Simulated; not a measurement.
# CH₈OSi: search for a transition state

Aim: find the saddle point of a four-centre ligand exchange that is to form Si1–O7, C2–H6 and break Si1–C2, H6–O7, prove it by its vibrations, and relax downhill on both sides to see what it joins.

Method: PBE0-D4, def2-SVP first, then def2-TZVP; program: unnamed code, Gaussian basis.

31 further runs of the same task are left out: 31 set aside as unsound or not needed.

## 1. Where the work starts

The guess: 11 atoms, charge 0, spin multiplicity 1.

Atoms are counted from 1 here; the program's logs count them from 0.

Bond lengths: Si1–H3 1.460 Å, Si1–H4 1.490 Å, Si1–H5 1.452 Å, C2–H8 1.085 Å, C2–H9 1.096 Å, C2–H10 1.085 Å, O7–H11 0.955 Å. Angles: H3–Si1–H4 101.1°, H3–Si1–H5 127.4°, H4–Si1–H5 100.3°, H8–C2–H9 103.5°, H8–C2–H10 107.1°, H9–C2–H10 108.9°.

Coordinates:

```xyz
11
charge 0, multiplicity 1
Si   -0.78530    0.74260   -0.11420
C     0.41880   -0.77610    0.87150
H    -1.65370    0.11990   -1.10910
H    -1.71150    0.84570    1.04900
H    -0.24410    2.09030   -0.13640
H     0.83690   -0.30640   -0.37730
O     0.79470    0.43180   -1.41580
H    -0.39460   -1.13880    1.49040
H     0.86150   -1.69350    0.46760
H     1.13650   -0.30200    1.53340
H     0.74060   -0.01360   -2.25930
```

Distances that are to change: Si1–O7 2.07 Å, C2–H6 1.40 Å, Si1–C2 2.17 Å, H6–O7 1.27 Å.

## 2. Constrained relaxation of the guess

File hold/in.yaml:

```yaml
crystal:
  periodic: [false, false, false]
  atoms:
    - {symbol: Si, position_ang: [-0.785300, 0.742600, -0.114200]}
    - {symbol: C, position_ang: [0.418800, -0.776100, 0.871500]}
    - {symbol: H, position_ang: [-1.653700, 0.119900, -1.109100]}
    - {symbol: H, position_ang: [-1.711500, 0.845700, 1.049000]}
    - {symbol: H, position_ang: [-0.244100, 2.090300, -0.136400]}
    - {symbol: H, position_ang: [0.836900, -0.306400, -0.377300]}
    - {symbol: O, position_ang: [0.794700, 0.431800, -1.415800]}
    - {symbol: H, position_ang: [-0.394600, -1.138800, 1.490400]}
    - {symbol: H, position_ang: [0.861500, -1.693500, 0.467600]}
    - {symbol: H, position_ang: [1.136500, -0.302000, 1.533400]}
    - {symbol: H, position_ang: [0.740600, -0.013600, -2.259300]}
basis:
  gaussian: {orbitals: def2-SVP}
hamiltonian: {xc: pbe0, dispersion: d4}
relax: {f_tol: 0.08, max_steps: 120, escape_saddle: false, constraints: [{distance: [0, 6]}, {distance: [1, 5]}, {distance: [0, 1]}, {distance: [5, 6]}]}
```

No record of the launch command was kept for these runs.

The runs that follow: Saddle search in the small basis; Saddle search in triple zeta; Checking the order of the point; Relaxing after a step of 0.30 Å one way along the mode; Relaxing after a step of 0.30 Å the other way along the mode.

What does the calculation give? Wanted: imaginary mode; barrier from the start side; barrier from the end side; energy of the step; pairs that change; zero-point energy at the saddle.

As calculated:

| quantity | value |
| --- | --- |
| imaginary mode | 1303i cm⁻¹ |
| barrier from the start side | 45.8 kcal/mol |
| barrier from the end side | 65.0 kcal/mol |
| energy of the step | -19.2 kcal/mol |
| pairs that change | Si1–O7 formed, C2–H6 formed, Si1–C2 broken, H6–O7 broken |
| zero-point energy at the saddle | 2.227 eV |

In words: The point has a single imaginary mode (1303i cm⁻¹), as a transition state must. The two relaxations end on the structures that were planned. At PBE0-D4/def2-TZVP the electronic barrier is 45.8 kcal/mol, about 77 kT at 298 K, and the step runs 19.2 kcal/mol downhill. With so stiff a mode tunnelling counts: Wigner's rough correction is a factor of 2.6 at 298 K. A step off the saddle overshot and began above it in energy, so the link to its end is likely but not proven. Lower complexes than these ends may exist.

Cost: 135 of the runs behind this (inputs of 3 to 11 atoms) took 0.15 to 77 s of wall time each (median 1.4 s), on 4 threads (processor not recorded). Among them: PBE0-D4/def2-TZVPP (7 runs, 3 to 11 atoms), 0.15 to 1.7 s each; PBE0-D4/def2-TZVP relaxation (4 runs, 3 to 8 atoms), 0.55 to 2.9 s each; PBE0-D4/def2-SVP (11 atoms), 7 s; PBE0-D4/def2-TZVP vibrational analysis (7 runs, 3 to 11 atoms), 0.6 to 66 s each; PBE0-D4/def2-TZVP (2 runs, 11 atoms), 43 to 74 s each. The times give a sense of scale, and aren't a controlled comparison. The program was a development build.
